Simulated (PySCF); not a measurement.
# SOF2 (thionyl fluoride): CISD/STO-3G

What is the energy change on altering one bond length of SOF2 (thionyl fluoride) at CISD/STO-3G? 

The calculation is run with PySCF 2.14.0.

13 further runs of the same task are left out: 4 that didn't finish, 9 set aside as unsound or not needed.

## Step 1: Starting point

SOF2 has 4 atoms, charge 0, and is taken as a singlet. As SMILES, `O=S(F)F`. Geometry: relaxed at PBE0-D4/def2-TZVP.

Bond lengths: O1–S2 1.419 Å, S2–F3 1.588 Å, S2–F4 1.588 Å. Angles: O1–S2–F3 106.5°, O1–S2–F4 106.4°, F3–S2–F4 93.0°.

## Step 2: The energy at CISD/STO-3G

Input file calc.py:

```python
# O=S(F)F
from pyscf import gto, scf, ci

system = gto.M(
    atom='''
O      1.761981     0.125856    -1.923363
S     -0.285916    -0.805401    -0.464306
F     -2.124808     1.519718     0.000756
F      0.648743    -0.840172     2.386913
''',
    basis='sto-3g',
    unit='bohr',
    verbose=4,
    max_memory=1860,
    spin=0,
)

mf = scf.RHF(system)
mf.conv_tol = 1e-10
mf.kernel()
if not mf.converged:
    mf = mf.newton().run(mf.mo_coeff, mf.mo_occ)

cisd = ci.CISD(mf, frozen=8)
cisd.kernel()
energy = cisd.e_tot
print('Final energy', energy)
```

On the command line:

```bash
$ OMP_NUM_THREADS=1 python calc.py
```

Log:

```text
PySCF version 2.14.0

[INPUT] num. atoms = 4
[INPUT] num. electrons = 42
[INPUT] charge = 0
[INPUT] spin (= nelec alpha-beta = 2S) = 0
[INPUT] symmetry False subgroup None
[INPUT] Mole.unit = bohr
[INPUT] Symbol           X                Y                Z      unit          X                Y                Z       unit  Magmom
[INPUT]  1 O      0.932400191274   0.066600127058  -1.017799867927 AA    1.761981000000   0.125856000000  -1.923363000000 Bohr   0.0
[INPUT]  2 S     -0.151300231437  -0.426199854852  -0.245700154093 AA   -0.285916000000  -0.805401000000  -0.464306000000 Bohr   0.0
[INPUT]  3 F     -1.124399971181   0.804200132625   0.000400057971 AA   -2.124808000000   1.519718000000   0.000756000000 Bohr   0.0
[INPUT]  4 F      0.343300011344  -0.444599875653   1.263099964049 AA    0.648743000000  -0.840172000000   2.386913000000 Bohr   0.0

nuclear repulsion = 193.929510753603
number of shells = 14
number of NR pGTOs = 72
number of NR cGTOs = 24
basis = sto-3g
ecp = {}

******** <class 'pyscf.scf.hf.RHF'> ********
method = RHF
initial guess = minao
damping factor = 0
level_shift factor = 0
DIIS = <class 'pyscf.scf.diis.CDIIS'>
diis_start_cycle = 1
diis_space = 8
diis_damp = 0
SCF conv_tol = 1e-10
SCF conv_tol_grad = None
SCF max_cycles = 50
direct_scf = True
direct_scf_tol = 1e-13
Set gradient conv threshold to 1e-05
Initial guess from minao.
init E= -663.59518444369
  HOMO = -0.342607176085138  LUMO = 0.108033900297506  gap/eV = 12.26257
cycle= 1 E= -662.648072682945  delta_E= 0.947  |g|= 0.661  |ddm|= 3.12
  HOMO = -0.218405881691415  LUMO = 0.273784947051877  gap/eV = 13.39319
cycle= 2 E= -662.808314479366  delta_E= -0.16  |g|= 0.284  |ddm|= 1.42
  HOMO = -0.30789515288048  LUMO = 0.316321083966752  gap/eV = 16.98579
cycle= 3 E= -662.83591025418  delta_E= -0.0276  |g|= 0.0864  |ddm|= 0.518
  HOMO = -0.284341899415382  LUMO = 0.327712364659325  gap/eV = 16.65484
cycle= 4 E= -662.839098728514  delta_E= -0.00319  |g|= 0.0254  |ddm|= 0.148
  HOMO = -0.287872881830095  LUMO = 0.33204755860611  gap/eV = 16.86889
cycle= 5 E= -662.839782057676  delta_E= -0.000683  |g|= 0.0049  |ddm|= 0.112
  HOMO = -0.286806998771811  LUMO = 0.331309628102548  gap/eV = 16.81981
cycle= 6 E= -662.839802108071  delta_E= -2.01e-05  |g|= 0.00111  |ddm|= 0.0181
  HOMO = -0.287127617692208  LUMO = 0.331476247073249  gap/eV = 16.83307
cycle= 7 E= -662.83980333551  delta_E= -1.23e-06  |g|= 0.000264  |ddm|= 0.00418
  HOMO = -0.286989935839456  LUMO = 0.331423872871352  gap/eV = 16.82790
cycle= 8 E= -662.83980342417  delta_E= -8.87e-08  |g|= 5.21e-05  |ddm|= 0.00133
  HOMO = -0.286986992672373  LUMO = 0.331434505708133  gap/eV = 16.82811
cycle= 9 E= -662.839803427603  delta_E= -3.43e-09  |g|= 1.21e-05  |ddm|= 0.000235
  HOMO = -0.286980170542628  LUMO = 0.331431904685922  gap/eV = 16.82785
cycle= 10 E= -662.839803427773  delta_E= -1.71e-10  |g|= 2.72e-06  |ddm|= 5.55e-05
  HOMO = -0.286979729372423  LUMO = 0.331431937624772  gap/eV = 16.82784
cycle= 11 E= -662.83980342778  delta_E= -7.16e-12  |g|= 7.61e-07  |ddm|= 9.7e-06
  HOMO = -0.286979777672556  LUMO = 0.331431972135605  gap/eV = 16.82784
Extra cycle  E= -662.839803427782  delta_E= -1.25e-12  |g|= 3.97e-07  |ddm|= 1.74e-06
converged SCF energy = -662.839803427782

******** <class 'pyscf.ci.cisd.RCISD'> ********
CISD nocc = 13, nmo = 16
frozen orbitals 8
max_cycle = 50
direct = 0
conv_tol = 1e-09
max_cycle = 50
max_space = 12
lindep = 0
nroots = 1
Init t2, MP2 energy = -0.117328658450763
RCISD converged
E(RCISD) = -662.9749705537237  E_corr = -0.135167125941916
Final energy -662.9749705537237
```

Wall time 0.5 s (1 thread of Arm Neoverse V2, shared host); peak memory 0.1 GiB.

## Step 3: The distorted shape

Input file input.py:

```python
from pyscf import gto, scf, ci

mol = gto.M(
    atom='''
O        1.710886      -0.917728      -1.214682
S        0.627186      -1.410528      -0.442582
F       -1.124400       0.804200       0.000400
F        1.121786      -1.428928       1.066218
''',
    basis='sto-3g',
    verbose=4,
    max_memory=1860,
    spin=0,
)

calc0 = scf.RHF(mol)
calc0.conv_tol = 1e-10
calc0.kernel()
if not calc0.converged:
    calc0 = calc0.newton().run(calc0.mo_coeff, calc0.mo_occ)

cisd = ci.CISD(calc0, frozen=8)
cisd.kernel()
e_final = cisd.e_tot
print(f'total energy: {e_final:.8f} hartree')
```

On the command line:

```bash
$ OMP_NUM_THREADS=1 python input.py
```

Log:

```text
PySCF version 2.14.0

[INPUT] num. atoms = 4
[INPUT] num. electrons = 42
[INPUT] charge = 0
[INPUT] spin (= nelec alpha-beta = 2S) = 0
[INPUT] symmetry False subgroup None
[INPUT] Mole.unit = angstrom
[INPUT] Symbol           X                Y                Z      unit          X                Y                Z       unit  Magmom
[INPUT]  1 O      1.710886000000  -0.917728000000  -1.214682000000 AA    3.233105970353  -1.734254576845  -2.295416308439 Bohr   0.0
[INPUT]  2 S      0.627186000000  -1.410528000000  -0.442582000000 AA    1.185209769161  -2.665511611031  -0.836358767662 Bohr   0.0
[INPUT]  3 F     -1.124400000000   0.804200000000   0.000400000000 AA   -2.124808054461   1.519717749375   0.000755890450 Bohr   0.0
[INPUT]  4 F      1.121786000000  -1.428928000000   1.066218000000 AA    2.119868310371  -2.700282571723   2.014860009082 Bohr   0.0

nuclear repulsion = 161.802214289198
number of shells = 14
number of NR pGTOs = 72
number of NR cGTOs = 24
basis = sto-3g
ecp = {}

******** <class 'pyscf.scf.hf.RHF'> ********
method = RHF
initial guess = minao
damping factor = 0
level_shift factor = 0
DIIS = <class 'pyscf.scf.diis.CDIIS'>
diis_start_cycle = 1
diis_space = 8
diis_damp = 0
SCF conv_tol = 1e-10
SCF conv_tol_grad = None
SCF max_cycles = 50
direct_scf = True
direct_scf_tol = 1e-13
Set gradient conv threshold to 1e-05
[... 1 set-up line as earlier in the session ...]
init E= -662.779987898826
  HOMO = -0.419218926639188  LUMO = -0.148406564177357  gap/eV = 7.36918
cycle= 1 E= -662.30186142678  delta_E= 0.478  |g|= 0.574  |ddm|= 2.94

WARN: HOMO 0.152770349429612 == LUMO 0.153493937996952

cycle= 2 E= -658.584900380739  delta_E= 3.72  |g|= 1.95  |ddm|= 5.19
  HOMO = -0.0261174570207259  LUMO = 0.000519457216288544  gap/eV = 0.72483
cycle= 3 E= -662.594031888264  delta_E= -4.01  |g|= 0.267  |ddm|= 4.28
  HOMO = -0.126268749535615  LUMO = 0.0436925890551662  gap/eV = 4.62488
cycle= 4 E= -662.626075819677  delta_E= -0.032  |g|= 0.132  |ddm|= 0.33
  HOMO = -0.181448838371647  LUMO = 0.0426743449931075  gap/eV = 6.09870
cycle= 5 E= -662.629828917706  delta_E= -0.00375  |g|= 0.142  |ddm|= 0.669
  HOMO = -0.154761219739749  LUMO = 0.0469756209318085  gap/eV = 5.48954
cycle= 6 E= -662.641221315982  delta_E= -0.0114  |g|= 0.032  |ddm|= 0.356
  HOMO = -0.160529096973606  LUMO = 0.0557375513311251  gap/eV = 5.88492
cycle= 7 E= -662.641266118203  delta_E= -4.48e-05  |g|= 0.0356  |ddm|= 0.143
  HOMO = -0.155152078735128  LUMO = 0.0566356765904306  gap/eV = 5.76304
cycle= 8 E= -662.642181471886  delta_E= -0.000915  |g|= 0.00841  |ddm|= 0.0806
  HOMO = -0.152993581970442  LUMO = 0.0567922726002317  gap/eV = 5.70856
cycle= 9 E= -662.642314784379  delta_E= -0.000133  |g|= 0.00402  |ddm|= 0.0431
  HOMO = -0.15364761194112  LUMO = 0.0569346156305598  gap/eV = 5.73023
cycle= 10 E= -662.642431721561  delta_E= -0.000117  |g|= 0.0031  |ddm|= 0.0543
  HOMO = -0.153473556764465  LUMO = 0.0570738926439975  gap/eV = 5.72929
cycle= 11 E= -662.642540967717  delta_E= -0.000109  |g|= 0.00309  |ddm|= 0.0743
  HOMO = -0.153820973968024  LUMO = 0.0571099189176327  gap/eV = 5.73972
cycle= 12 E= -662.642595873229  delta_E= -5.49e-05  |g|= 0.0017  |ddm|= 0.0607
  HOMO = -0.153984159703359  LUMO = 0.0570311215280523  gap/eV = 5.74202
cycle= 13 E= -662.642612249716  delta_E= -1.64e-05  |g|= 0.000834  |ddm|= 0.0429
  HOMO = -0.154249110559229  LUMO = 0.0565908661639865  gap/eV = 5.73725
cycle= 14 E= -662.642611461999  delta_E= 7.88e-07  |g|= 0.00196  |ddm|= 0.0138
  HOMO = -0.154050917151406  LUMO = 0.0568241496607597  gap/eV = 5.73820
cycle= 15 E= -662.642613978604  delta_E= -2.52e-06  |g|= 0.000588  |ddm|= 0.00616
  HOMO = -0.154040238411446  LUMO = 0.0568378260558219  gap/eV = 5.73828
cycle= 16 E= -662.642614102096  delta_E= -1.23e-07  |g|= 0.000456  |ddm|= 0.00288
  HOMO = -0.15396826037849  LUMO = 0.0569191481611317  gap/eV = 5.73854
cycle= 17 E= -662.642614252815  delta_E= -1.51e-07  |g|= 3.83e-05  |ddm|= 0.00128
  HOMO = -0.15397255898338  LUMO = 0.0569137706019615  gap/eV = 5.73851
cycle= 18 E= -662.642614253898  delta_E= -1.08e-09  |g|= 4.87e-06  |ddm|= 9.09e-05
  HOMO = -0.153973557450918  LUMO = 0.0569127980369926  gap/eV = 5.73851
cycle= 19 E= -662.642614253938  delta_E= -4.02e-11  |g|= 3.03e-06  |ddm|= 2.38e-05
  HOMO = -0.153972915619154  LUMO = 0.0569132033414987  gap/eV = 5.73850
Extra cycle  E= -662.64261425395  delta_E= -1.16e-11  |g|= 4.11e-06  |ddm|= 1.47e-05
converged SCF energy = -662.64261425395

******** <class 'pyscf.ci.cisd.RCISD'> ********
CISD nocc = 13, nmo = 16
frozen orbitals 8
max_cycle = 50
direct = 0
conv_tol = 1e-09
max_cycle = 50
max_space = 12
lindep = 0
nroots = 1
Init t2, MP2 energy = -0.311149513311033
RCISD converged
E(RCISD) = -662.9492211638029  E_corr = -0.3066069098532342
total energy: -662.94922116 hartree
```

Run time: 0.54 s. Hardware: 1 thread of Arm Neoverse V2, shared host; peak memory 0.1 GiB.

## Step 4: Results

At CISD/STO-3G, 8 core orbitals frozen:

| quantity | value |
| --- | --- |
| first shape: total energy | -662.97497 Eh |
| first shape: dipole moment (Hartree–Fock density) | 2.37 D |
| first shape: HOMO energy (Hartree–Fock orbitals) | -7.81 eV |
| first shape: LUMO energy (Hartree–Fock orbitals) | 9.02 eV |
| first shape: HOMO–LUMO gap (Hartree–Fock orbitals) | 16.83 eV |
| first shape: correlation energy (8 core orbitals frozen) | -135.2 mEh |
| distorted shape: total energy | -662.94922 Eh |
| distorted shape: dipole moment (Hartree–Fock density) | 2.80 D |
| distorted shape: HOMO energy (Hartree–Fock orbitals) | -4.19 eV |
| distorted shape: LUMO energy (Hartree–Fock orbitals) | 1.55 eV |
| distorted shape: HOMO–LUMO gap (Hartree–Fock orbitals) | 5.74 eV |
| distorted shape: correlation energy (8 core orbitals frozen) | -306.6 mEh |
| energy change with the S2–F3 bond stretched from 1.588 to 2.858 Å | 0.701 eV |

In words: One bond (distorted shape) is far stretched, which a spin-restricted single reference describes badly; a broken-symmetry solution may lie lower. With the S2–F3 bond stretched from 1.588 to 2.858 Å the energy rises by 0.70 eV (16.2 kcal/mol). The first shape isn't relaxed at this level, so the change isn't measured from a minimum. A restricted reference can't describe the breaking bond well at this length. The minimal basis adds a large error of its own.
